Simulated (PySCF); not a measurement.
Which basis set comes closest?

Molecule: `C(CC)[N+](=O)[O-]`, C3H7NO2.

Structure with atom numbers: `[CH3:1][CH2:2][CH2:3][N+:4](=[O:5])[O-:6]` (H(Xn): hydrogen on atom n).

Geometry PBE0-D3(BJ)/def2-SVP throughout; GIAO in PySCF, gas phase, one conformer, non-relativistic; equivalent atoms averaged; functional PBE0.

Reference values (measured; solution, not stated per compound (mostly CDCl3 or CCl4); Pretsch, Buehlmann, Badertscher, Structure Determination of Organic Compounds, 4th ed. (2009)): δ(C3) = 77.4 ppm, δ(C2) = 21.2 ppm, δ(C1) = 10.8 ppm, δ(H(C3)) = 4.28 ppm, δ(H(C2)) = 2.01 ppm, δ(H(C1)) = 1.03 ppm. Computed shifts are taken against TMS, calculated as an isolated molecule at each level.

Q: How do the basis sets STO-3G, 6-31G, 6-31G*, def2-SVP, 6-311+G(2d,p), def2-TZVP perform against the reference? Times are CPU seconds on 1 thread of an Arm Neoverse V1, shared host.

A: 
```
    basis set  functions    C3    C2    C1  H(C3)  H(C2)  H(C1)  mean abs. error C  mean abs. error H  core-s
       STO-3G         37  58.3  24.7  18.8   3.68   1.76   0.73               10.2               0.38     2.8
        6-31G         68  76.1  20.4  12.7   4.39   2.09   1.13                1.3               0.10     5.6
       6-31G*         98  71.9  20.0  12.0   3.94   1.87   0.98                2.6               0.18     7.7
     def2-SVP        119  73.0  19.2  11.4   3.76   1.66   0.79                2.3               0.37       9
6-311+G(2d,p)        204  76.0  21.9  11.2   4.13   1.92   0.87                0.8               0.13      20
    def2-TZVP        228  77.2  22.5  12.1   4.08   1.92   0.88                0.9               0.15      24
```

For 13C the closest is 6-311+G(2d,p) (0.8 ppm, with def2-TZVP practically level) and the furthest STO-3G (10.2 ppm).

For 1H the closest is 6-31G (0.10 ppm) and the furthest STO-3G (0.38 ppm). Where a smaller basis beats a larger one, errors probably cancel. One molecule is a small sample, and vibrational and solvent effects are absent from the calculation.

A small basis that lands close on one nucleus may do so by chance; judge by the trend and by all nuclei.
